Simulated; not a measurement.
Consider the substitution at a C–C bond: `CCCCC(C)C` + `OC(O)F` → `CCOC(O)F` + `CCC(C)C`.

Isolated molecules relaxed with PBE0-D4/def2-TZVP; ΔE leaves out vibrations. CBS: MP2 limit from def2 TZ/QZ plus the TZ coupled-cluster correction, frozen cores. Functionals use def2-TZVPP. B3LYP here is the variant with VWN-RPA as its local correlation; programs differ in this. One conformer a species, not always the lowest.

| level | ΔE (kJ/mol) | difference from CCSD(T)/CBS |
| --- | --- | --- |
| r2SCAN-D4 | 30.8 | -6.5 |
| B3LYP-D4 | 27.7 | -9.6 |
| ωB97X-V | 29.8 | -7.5 |
| ωB97M-V | 32.4 | -4.9 |
| B2PLYP | 30.6 | -6.7 |
| PBE | 30.5 | -6.8 |
| r2SCAN | 30.2 | -7.1 |
| PBE0 | 33.7 | -3.6 |
| CCSD(T)/def2-TZVPP | 35.1 | -2.2 |
| MP2/def2-QZVPP | 41.6 | 4.3 |
| CCSD(T)/CBS | 37.3 | 0 |

Largest T1 diagnostic among the species: 0.011.

In def2-TZVPP, CCSD(T) changes the Hartree–Fock value by +7.7 kJ/mol (the triples alone add −0.2 kJ/mol) and MP2 changes it by +12.9 kJ/mol. From PBE to PBE0 (25 % exact exchange), in def2-TZVPP and without D4, ΔE moves by +3.2 kJ/mol.

CCSD(T)/CBS has its own doubt, a few kJ/mol and more with outer-core shells, so smaller differences from it don't rank the levels.

Wall-clock times of runs on species here (7 to 23 atoms): B3LYP-D4/def2-TZVPP single point (4 runs), 1.8 to 16 s each on 2 to 3 threads, plus one NVIDIA H100 GPU for 3 of the runs; PBE0-D4/def2-TZVP vibrational analysis, 60 s on 2 threads. They ran on AMD EPYC 7R13 or Arm Neoverse V1 (where recorded). Some hosts and some GPUs were shared, and the program was a development build.
